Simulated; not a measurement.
`FC1=C=C=CS1`. The species carries charge 0 and has multiplicity 1.

Z-matrix (Å, degrees):
```
C
C 1 1.353
S 1 1.753 2 114.4
F 1 1.324 2 129.3 3 180.0
C 2 1.278 1 101.8 3 0.0
C 3 1.755 1 91.0 2 -0.0
H 6 1.075 3 123.7 1 -180.0
```

Question: List the harmonic frequencies (cm⁻¹, unscaled) at PBE0-D4/def2-TZVP. (Estimate.)

Answer: The calculation gave: 266, 366, 410, 449, 479, 581, 617, 731, 769, 1088, 1143, 1370, 1536, 1846, 3306.

Question: Is this a minimum?

Answer: Yes, all 15 modes are real.

Question: Give the ideal-gas thermochemistry at 298.15 K and 1 bar (rigid rotor, harmonic oscillator; point group Cs, symmetry number 1).

Answer: Zero-point energy 89.5 kJ/mol; H(298) − E = 105.1 kJ/mol; entropy 304.6 J/(mol·K), of which translation 166.3, rotation 110.2, vibration 28.1; G(298) − E = 14.3 kJ/mol.

Wall-clock times of runs on this molecule (7 atoms): PBE0-D4/def2-TZVP relaxation, 48 s; PBE0-D4/def2-TZVP vibrational analysis, 2.8 min. They ran on 2 threads of Arm Neoverse V1. The hosts were shared, and the program was a development build.
